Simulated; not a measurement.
Born–Oppenheimer molecular dynamics of C2H3F2 (7 atoms, charge -1, multiplicity 1). It starts from a relaxed structure.

Computed with RKS B3LYP-D4/def2-SVP.

```yaml
ensemble: NVT, Langevin thermostat
time_step: 0.5 fs
steps_asked: 150
set_temperature: 500 K
friction: 0.01 /fs
seed: 698440
```

Frames 0.5 fs apart, positions in Å, forces in eV/Å.

Velocities at 0.0 fs (Å/ps):

```
F 3.96 2.49 -1.14
C -7.81 2.70 2.92
C 9.37 -5.99 4.41
F -3.74 -1.94 -2.24
H -22.75 21.48 17.59
H -16.85 21.47 -3.64
H 16.84 -14.15 -37.52
```

```xyz
7
Properties=species:S:1:pos:R:3:forces:R:3 time_fs=0.0 energy_less_start_eV=0.000 T=429
F -0.825 0.731 -1.509 -0.02 0.00 -0.02
C -0.916 -0.036 -0.265 0.02 0.01 -0.02
C 0.442 -0.212 0.239 0.00 -0.01 0.02
F 1.122 -1.432 -0.195 0.00 0.00 0.00
H -1.424 0.657 0.450 -0.01 0.00 0.01
H 0.421 -0.283 1.347 0.01 0.00 0.00
H 1.181 0.577 -0.068 -0.01 -0.01 0.01
7
Properties=species:S:1:pos:R:3:forces:R:3 time_fs=0.5 energy_less_start_eV=0.007 T=417
F -0.823 0.732 -1.509 -0.04 -0.03 0.04
C -0.920 -0.035 -0.263 0.07 0.18 0.19
C 0.447 -0.215 0.241 -0.20 0.22 -0.33
F 1.120 -1.433 -0.196 -0.03 -0.05 0.06
H -1.434 0.667 0.460 0.21 -0.20 -0.23
H 0.413 -0.273 1.345 0.11 -0.05 0.13
H 1.189 0.570 -0.087 -0.13 -0.07 0.14
7
Properties=species:S:1:pos:R:3:forces:R:3 time_fs=1.0 energy_less_start_eV=0.026 T=387
F -0.821 0.733 -1.510 -0.06 -0.06 0.10
C -0.924 -0.034 -0.262 0.12 0.34 0.38
C 0.452 -0.219 0.243 -0.40 0.42 -0.65
F 1.118 -1.434 -0.197 -0.05 -0.11 0.11
H -1.443 0.678 0.470 0.41 -0.39 -0.46
H 0.405 -0.262 1.344 0.21 -0.10 0.25
H 1.195 0.563 -0.105 -0.22 -0.10 0.27
7
Properties=species:S:1:pos:R:3:forces:R:3 time_fs=1.5 energy_less_start_eV=0.056 T=389
F -0.819 0.734 -1.510 -0.08 -0.08 0.14
C -0.928 -0.034 -0.261 0.18 0.47 0.56
C 0.457 -0.222 0.245 -0.62 0.58 -0.93
F 1.116 -1.435 -0.199 -0.08 -0.16 0.17
H -1.450 0.690 0.480 0.58 -0.56 -0.66
H 0.398 -0.252 1.342 0.30 -0.15 0.35
H 1.200 0.555 -0.121 -0.28 -0.10 0.37
7
Properties=species:S:1:pos:R:3:forces:R:3 time_fs=2.0 energy_less_start_eV=0.092 T=345
F -0.817 0.735 -1.510 -0.10 -0.10 0.18
C -0.932 -0.033 -0.261 0.27 0.58 0.70
C 0.463 -0.224 0.247 -0.84 0.69 -1.15
F 1.115 -1.435 -0.201 -0.10 -0.21 0.23
H -1.454 0.702 0.488 0.72 -0.70 -0.81
H 0.391 -0.242 1.342 0.39 -0.19 0.40
H 1.206 0.546 -0.135 -0.32 -0.07 0.46
7
Properties=species:S:1:pos:R:3:forces:R:3 time_fs=2.5 energy_less_start_eV=0.126 T=312
F -0.814 0.736 -1.510 -0.12 -0.12 0.22
C -0.936 -0.033 -0.260 0.38 0.65 0.79
C 0.469 -0.227 0.249 -1.07 0.77 -1.28
F 1.113 -1.437 -0.202 -0.12 -0.26 0.27
H -1.456 0.712 0.495 0.80 -0.79 -0.91
H 0.387 -0.235 1.344 0.46 -0.22 0.39
H 1.211 0.537 -0.146 -0.34 -0.03 0.53
7
Properties=species:S:1:pos:R:3:forces:R:3 time_fs=3.0 energy_less_start_eV=0.157 T=279
F -0.811 0.736 -1.511 -0.13 -0.14 0.25
C -0.939 -0.032 -0.259 0.52 0.67 0.83
C 0.475 -0.229 0.251 -1.29 0.83 -1.37
F 1.112 -1.438 -0.203 -0.13 -0.31 0.31
H -1.455 0.721 0.499 0.84 -0.83 -0.96
H 0.383 -0.230 1.346 0.53 -0.24 0.35
H 1.215 0.529 -0.157 -0.35 0.02 0.59
7
Properties=species:S:1:pos:R:3:forces:R:3 time_fs=3.5 energy_less_start_eV=0.182 T=273
F -0.808 0.737 -1.511 -0.14 -0.15 0.27
C -0.942 -0.031 -0.257 0.67 0.66 0.84
C 0.480 -0.231 0.252 -1.50 0.88 -1.40
F 1.111 -1.439 -0.204 -0.13 -0.36 0.34
H -1.452 0.728 0.499 0.85 -0.84 -0.96
H 0.381 -0.225 1.350 0.59 -0.26 0.27
H 1.217 0.522 -0.167 -0.34 0.06 0.64
7
Properties=species:S:1:pos:R:3:forces:R:3 time_fs=4.0 energy_less_start_eV=0.201 T=258
F -0.804 0.738 -1.511 -0.15 -0.16 0.27
C -0.945 -0.030 -0.256 0.84 0.62 0.81
C 0.486 -0.233 0.253 -1.72 0.90 -1.36
F 1.109 -1.440 -0.204 -0.13 -0.40 0.37
H -1.446 0.735 0.497 0.83 -0.81 -0.92
H 0.381 -0.220 1.354 0.65 -0.28 0.16
H 1.219 0.515 -0.174 -0.32 0.12 0.66
7
Properties=species:S:1:pos:R:3:forces:R:3 time_fs=4.5 energy_less_start_eV=0.212 T=263
F -0.801 0.740 -1.511 -0.16 -0.17 0.27
C -0.948 -0.028 -0.254 1.03 0.56 0.75
C 0.492 -0.235 0.254 -1.95 0.86 -1.25
F 1.107 -1.442 -0.205 -0.12 -0.43 0.39
H -1.438 0.740 0.492 0.76 -0.74 -0.82
H 0.381 -0.216 1.359 0.69 -0.29 0.02
H 1.222 0.508 -0.179 -0.26 0.22 0.65
7
Properties=species:S:1:pos:R:3:forces:R:3 time_fs=5.0 energy_less_start_eV=0.217 T=268
F -0.798 0.741 -1.511 -0.17 -0.17 0.25
C -0.951 -0.027 -0.253 1.26 0.44 0.64
C 0.497 -0.235 0.254 -2.17 0.78 -1.13
F 1.105 -1.444 -0.205 -0.11 -0.46 0.40
H -1.427 0.742 0.485 0.66 -0.61 -0.68
H 0.384 -0.213 1.363 0.72 -0.30 -0.10
H 1.224 0.501 -0.181 -0.19 0.32 0.61
7
Properties=species:S:1:pos:R:3:forces:R:3 time_fs=5.5 energy_less_start_eV=0.219 T=269
F -0.795 0.742 -1.510 -0.19 -0.17 0.23
C -0.953 -0.025 -0.251 1.51 0.27 0.48
C 0.502 -0.236 0.254 -2.37 0.69 -1.02
F 1.103 -1.445 -0.206 -0.09 -0.48 0.42
H -1.413 0.742 0.477 0.51 -0.42 -0.48
H 0.388 -0.211 1.366 0.74 -0.31 -0.19
H 1.226 0.495 -0.182 -0.12 0.42 0.57
```

Of the whole run (75 fs, mean temperature of the second half 559 K): The mean temperature of the second half is 12 % above the set value. A run of 0.075 ps of so small a system gives no equilibrium averages. Limits of this set-up: an anion without diffuse functions, the dipole of an ion depends on the origin.

Time of the run: 2.9 min on 1 thread of Intel(R) Xeon(R) 6975P-C (Granite Rapids), with other jobs on the host, peak memory 0.13 GiB.
